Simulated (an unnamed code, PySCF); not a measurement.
Molecule: C₂H₂F₂, net charge 0, singlet state. SMILES: FC(=C)F
Coordinates optimised at B3LYP-D3(BJ)/def2-TZVP (unnamed code):
```xyz
6

C      1.3666    -0.1842    -0.0960
C      0.0659    -0.0089    -0.0046
F     -0.8303    -0.9779     0.0790
F     -0.5461     1.1633     0.0177
H      2.0191     0.6710    -0.1597
H      1.7731    -1.1820    -0.1067
```
Charge 0, spin multiplicity 1.


Property: enthalpy of formation at 298 K (from the atomisation energy, B3LYP-D3(BJ)/def2-TZVP harmonic zero-point and thermal terms from PySCF, and the atoms' enthalpies of formation in the G2/97 table; no spin-orbit terms, and no core term in the frozen-core levels), in eV. Valence correlation only, unless marked. UHF or UKS for open shells. Spin-orbit coupling is left out. Non-relativistic. The coupled-cluster limit lacks core correlation, which all-electron functionals hold. CBS marks a two-point X^-3 extrapolation of the correlation energy; Hartree-Fock from the larger set. [CCSD(T)-MP2]/basis is that difference in the basis named.

```tsv
level	program	enthalpy of formation at 298 K (eV)
HF/cc-pVTZ	unnamed code	3.91
HF/cc-pVQZ	unnamed code	3.88
SVWN5/def2-TZVPD	unnamed code	-8.52
r2SCAN-D3(BJ)/def2-TZVPD	unnamed code + dftd3	-3.84
BHLYP-D3(BJ)/def2-TZVPD	unnamed code + dftd3	-2.40
CAM-B3LYP-D4/def2-TZVPD	unnamed code + dftd4	-3.82
CAM-B3LYP/def2-TZVPD	unnamed code	-3.76
wB97X-V/def2-TZVPD	unnamed code	-3.66
RI-MP2/cc-pVTZ	unnamed code	-3.78
RI-MP2/CBS(cc-pVTZ,cc-pVQZ)	unnamed code	-4.47
SCS-MP2/6-31G*	unnamed code	-2.04
CCSD/6-31G	unnamed code	1.00
CCSD/cc-pVDZ	unnamed code	-1.14
RI-MP2/CBS(cc-pVTZ,cc-pVQZ)+[CCSD(T)-MP2]/cc-pVDZ	unnamed code	-3.69
RI-MP2/CBS(aug-cc-pVTZ,aug-cc-pVQZ)+[CCSD(T)-MP2]/aug-cc-pVTZ	unnamed code	-3.64
```
